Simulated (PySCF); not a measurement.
Isomers of C4H6. Gas-phase values, no solvent. One relaxed conformer stands for each flexible species; it need not be the lowest. Strings in code marks are SMILES.

Quantity: electronic energy of isomers of C4H6 relative to `C=CC=C` (C–C–C–C torsion 180°), in eV.

Case: `CC1C=C1`. Geometry of `C1(C=C1)C` (neutral, multiplicity 1, Å):

```xyz
10

C     -1.2411    -0.3034    -0.1686
C      0.0926    -0.0714     0.5113
C      1.0672     0.9632     0.0204
C      1.3980    -0.2615    -0.2106
H     -1.1756    -0.0843    -1.2363
H     -2.0193     0.3337     0.2610
H     -1.5670    -1.3412    -0.0549
H      0.0711    -0.2793     1.5827
H      1.2844     2.0129    -0.0713
H      2.0897    -0.9687    -0.6337
```

### Question
Estimate the electronic energy of isomers of C4H6 relative to `C=CC=C` (C–C–C–C torsion 180°) that TPSSh-D3(BJ)/def2-TZVP // B3LYP-D3(BJ)/def2-TZVP (PySCF) returns for this input.

### Answer
1.43 eV.
